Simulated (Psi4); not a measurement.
# HSE06/cc-pVTZ run of CH3Al (SMILES C[Al])

What is the vertical singlet–triplet gap of CH3Al at HSE06/cc-pVTZ? 

The results are computed with Psi4 1.11.

2 further runs of the same task are left out: 1 that didn't finish, 1 set aside as unsound or not needed.

## (1) The molecule

CH3Al has 5 atoms, charge 0, and is taken as a singlet. SMILES: `C[Al]`. Geometry: relaxed at PBE0-D4/def2-TZVP.

Bond lengths: C1–Al2 1.988 Å, C1–H3 1.098 Å, C1–H4 1.098 Å, C1–H5 1.098 Å. Angles: Al2–C1–H3 111.8°, Al2–C1–H4 111.8°, Al2–C1–H5 111.8°, H3–C1–H4 107.1°, H3–C1–H5 107.1°, H4–C1–H5 107.1°.

## (2) Energy and forces at HSE06/cc-pVTZ

File input.inp:

```
memory 2200 mb

molecule {
  0 1
  C     -0.131220    -0.057510     0.054000
  Al     1.572690     0.689240    -0.647230
  H     -0.230740    -1.127460    -0.171770
  H     -0.205100     0.049890     1.144270
  H     -1.005630     0.445840    -0.379270
  symmetry c1
  no_reorient
  no_com
}

set puream true
set e_convergence 1e-09
set d_convergence 1e-08
set scf_type pk
set dft_radial_points 99
set dft_spherical_points 590

energy_value, wavefunction = gradient("hse06/cc-pVTZ", return_wfn=True)
oeprop(wavefunction, "WIBERG_LOWDIN_INDICES", "QUADRUPOLE", "DIPOLE", title="HSE06")
```

On the command line:

```bash
$ psi4 -n 1 input.inp input.out
```

input.out:

```text
[...]
  Running in c1 symmetry.
[...]
  Nuclear repulsion =   38.261471693784713
[...]
  Multiplicity = 1
[...]
  Nalpha       = 11
  Nbeta        = 11
[...]
    Number of basis functions: 106
[...]
   @RKS iter   1:  -281.83652500839150   -2.27464e-01   7.82065e-03 DIIS/ADIIS
[...]
   @RKS iter  10:  -282.17923001374476   -1.59162e-12   1.04148e-09 DIIS
[...]
    Orbital Energies [Eh]
    ---------------------
    Doubly Occupied:
       1A    -56.158919     2A    -10.169732     3A     -4.161651
       4A     -2.693213     5A     -2.693213     6A     -2.685291
       7A     -0.674922     8A     -0.383720     9A     -0.383719
      10A     -0.340006    11A     -0.190467
[...]
  @RKS Final Energy:  -282.17923001374476
   => Energetics <=
    Nuclear Repulsion Energy =             38.2614716937847135
    One-Electron Energy =                -466.0168159982150087
    Two-Electron Energy =                 164.8224100706682407
    DFT Exchange-Correlation Energy =     -19.2462957799826633
    Empirical Dispersion Energy =           0.0000000000000000
    VV10 Nonlocal Energy =                  0.0000000000000000
    Total Energy =                       -282.1792300137447569
[...]
  -Total Gradient:
     Atom            X                  Y                   Z
    ------   -----------------  -----------------  -----------------
       1        0.001481004320     0.000647486309    -0.000611357040
       2       -0.001230894391    -0.000539347595     0.000506507528
       3        0.000065555284    -0.000601663432    -0.000190396198
       4        0.000081317327     0.000121400958     0.000620697411
       5       -0.000411806450     0.000365750877    -0.000319300957
[...]
 Multipole Moments:
 ------------------------------------------------------------------------------------
     Multipole            Electronic (a.u.)      Nuclear  (a.u.)        Total (a.u.)
 ------------------------------------------------------------------------------------
 L = 1.  Multiply by 2.5417464519 to convert [e a0] to [Debye]
 Dipole X            :        -34.6928661           34.4235913           -0.2692749
 Dipole Y            :        -15.2043218           15.0863073           -0.1180145
 Dipole Z            :         14.2776403          -14.1668232            0.1108171
 Magnitude           :                                                    0.3141923
 L = 2.  Multiply by 1.3450342976 to convert [e a0^2] to [Debye ang]
 Quadrupole XX       :       -138.1401828          119.1432595          -18.9969233
 Quadrupole XY       :        -51.8765144           49.7747068           -2.1018076
[...]
```

Wall time 84 s (1 thread of Intel Xeon Platinum 8259CL at 2.50GHz (Skylake/Cascade Lake), shared host); peak memory 1.2 GiB.

## (3) The triplet: the energy at UHSE06/cc-pVTZ

File ch3al.xyz:

```xyz
5
CH3Al
C     -0.131220    -0.057510     0.054000
Al     1.572690     0.689240    -0.647230
H     -0.230740    -1.127460    -0.171770
H     -0.205100     0.049890     1.144270
H     -1.005630     0.445840    -0.379270
```

File ch3al.py:

```python
import psi4

psi4.set_memory('2200 MB')
psi4.set_num_threads(1)
psi4.core.set_output_file('output.dat', False)

with open('ch3al.xyz') as f:
    atoms = ''.join(f.readlines()[2:])
mol = psi4.geometry('0 3\n' + atoms + 'symmetry c1\nno_reorient\nno_com')

psi4.set_options({
    'basis': 'cc-pVTZ',
    'reference': 'uks',
    'puream': True,
    'e_convergence': 1e-09,
    'd_convergence': 1e-08,
    'scf_type': 'pk',
    'dft_radial_points': 99,
    'dft_spherical_points': 590,
    'maxiter': 100,
})

energy_value, wavefunction = psi4.energy("hse06", return_wfn=True)
print(f'total energy {energy_value:.8f} hartree = {energy_value * 27.211386:.5f} eV')
```

On the command line:

```bash
$ python ch3al.py
```

output.dat:

```text
[...]
  Running in c1 symmetry.
[...]
  Nuclear repulsion =   38.261471693784713
[...]
  Multiplicity = 3
[...]
  Nalpha       = 12
  Nbeta        = 10
[...]
    Number of basis functions: 106
[...]
   @UKS iter   1:  -281.76521413663994   -1.56154e-01   7.62029e-03 DIIS/ADIIS
[...]
   @UKS iter  44:  -282.11048283007773   -3.55840e-11   8.81240e-09 DIIS
[...]
   @S^2 Observed:                2.003110402E+00
[...]
    Orbital Energies [Eh]
    ---------------------
    Alpha Occupied:
       1A    -56.178520     2A    -10.210391     3A     -4.183056
       4A     -2.715098     5A     -2.712319     6A     -2.710770
       7A     -0.699981     8A     -0.404344     9A     -0.402708
      10A     -0.374478    11A     -0.241438    12A     -0.124428
    Alpha Virtual:
      13A     -0.084578    14A      0.004297    15A      0.078990
      16A      0.087966    17A      0.089464    18A      0.126995
      19A      0.135758    20A      0.139969    21A      0.157934
      22A      0.164280    23A      0.188866    24A      0.190389
      25A      0.197011    26A      0.307615    27A      0.311505
[...]
  @UKS Final Energy:  -282.11048283007773
   => Energetics <=
    Nuclear Repulsion Energy =             38.2614716937847135
    One-Electron Energy =                -465.5188911524728042
    Two-Electron Energy =                 164.3841022739922266
    DFT Exchange-Correlation Energy =     -19.2371656453818822
    Empirical Dispersion Energy =           0.0000000000000000
    VV10 Nonlocal Energy =                  0.0000000000000000
    Total Energy =                       -282.1104828300777854
[...]
 Multipole Moments:
 ------------------------------------------------------------------------------------
     Multipole            Electronic (a.u.)      Nuclear  (a.u.)        Total (a.u.)
 ------------------------------------------------------------------------------------
 L = 1.  Multiply by 2.5417464519 to convert [e a0] to [Debye]
 Dipole X            :        -34.6517910           34.4235913           -0.2281997
 Dipole Y            :        -15.2043400           15.0863073           -0.1180327
 Dipole Z            :         14.2561026          -14.1668232            0.0892793
 Magnitude           :                                                    0.2719883
[...]
```

Standard output:

```text
total energy -282.11048283 hartree = -7676.61724 eV
```

Run time: 3.5 min. Hardware: 1 thread of Intel Xeon Platinum 8259CL at 2.50GHz (Skylake/Cascade Lake), shared host; peak memory 1.2 GiB.

## (4) Outcome

Level: HSE06/cc-pVTZ.

```
                                        quantity          value
                           singlet: total energy  -282.17923 Eh
                          singlet: dipole moment         0.80 D
                            singlet: HOMO energy       -5.18 eV
                            singlet: LUMO energy       -1.73 eV
                          singlet: HOMO–LUMO gap        3.45 eV
               singlet: largest force on an atom     0.089 eV/Å
                           triplet: total energy  -282.11048 Eh
                          triplet: dipole moment         0.69 D
     triplet: HOMO energy (highest over α and β)       -3.39 eV
                                   triplet: ⟨S²⟩          2.003
vertical energy of the triplet above the singlet       1.871 eV
```

What this shows: At this shape the triplet lies 1.87 eV (180 kJ/mol) above the singlet.
